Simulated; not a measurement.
Born–Oppenheimer molecular dynamics of C₂H₂O (5 atoms, charge 0, multiplicity 1). It starts from a relaxed structure.

Computed with an electronic-structure code, RKS LDA/def2-SVP.

```json
{"ensemble": "NVT, Nosé–Hoover chain", "time step": "0.5 fs", "steps asked": "300", "set temperature": "500 K", "thermostat": "time constant 50 fs, chain length 3", "seed": "507856"}
```

First frame:

```xyz
5
Properties=species:S:1:pos:R:3
C -0.360 0.278 -0.270
C 0.542 -0.435 0.367
O 1.343 -1.069 0.933
H -1.222 -0.221 -0.740
H -0.252 1.373 -0.332
```

Problem. What does the run give?

Solution. All steps were run.

* steps done: 300
* time covered: 150 fs
* mean temperature over the second half: 549 K
* spread of the potential energy over the second half: 13.9 meV per atom
* mean potential energy of the second half above the start: 42.6 meV per atom

The conserved energy stayed within 0.51 meV per atom of its start (net change 0.072 meV per atom), so the integration is sound. A run of 0.15 ps of so small a system gives no equilibrium averages.

Problem. What happens to the structure?

Solution. The same pairs are bonded in the first frame and the last. Pairs count as bonded within 1.25 times the sum of covalent radii (0.12 Å more for H–H). Another seed would give other details.

Problem. How do temperature and energy run in time?

Solution. 
| time (fs) | T (K) | potential energy less start (eV) | conserved less start (meV/atom) |
| --- | --- | --- | --- |
| 0.0 | 500 | 0.000 | 0.00 |
| 5.0 | 201 | 0.117 | 0.11 |
| 10.0 | 224 | 0.108 | 0.08 |
| 15.0 | 322 | 0.073 | 0.11 |
| 20.0 | 128 | 0.152 | 0.19 |
| 25.0 | 328 | 0.079 | 0.16 |
| 30.0 | 201 | 0.136 | 0.23 |
| 35.0 | 261 | 0.120 | 0.20 |
| 40.0 | 327 | 0.106 | 0.19 |
| 45.0 | 129 | 0.191 | 0.23 |
| 50.0 | 415 | 0.092 | 0.15 |
| 55.0 | 285 | 0.160 | 0.22 |
| 60.0 | 467 | 0.105 | 0.16 |
| 65.0 | 474 | 0.128 | 0.15 |
| 70.0 | 235 | 0.233 | 0.21 |
| 75.0 | 720 | 0.067 | 0.09 |
| 80.0 | 337 | 0.237 | 0.19 |
| 85.0 | 437 | 0.207 | 0.22 |
| 90.0 | 738 | 0.112 | 0.28 |
| 95.0 | 254 | 0.315 | 0.48 |
| 100.0 | 498 | 0.228 | 0.38 |
| 105.0 | 472 | 0.248 | 0.34 |
| 110.0 | 414 | 0.276 | 0.35 |
| 115.0 | 864 | 0.107 | 0.15 |
| 120.0 | 454 | 0.271 | 0.35 |
| 125.0 | 679 | 0.186 | 0.23 |
| 130.0 | 584 | 0.225 | 0.25 |
| 135.0 | 580 | 0.227 | 0.22 |
| 140.0 | 763 | 0.156 | 0.07 |
| 145.0 | 447 | 0.279 | 0.31 |
| 150.0 | 1023 | 0.054 | 0.07 |

The run took 2.3 min on 1 thread of Intel(R) Xeon(R) Platinum 8488C (Sapphire Rapids), with other jobs on the host, peak memory 0.1 GiB.
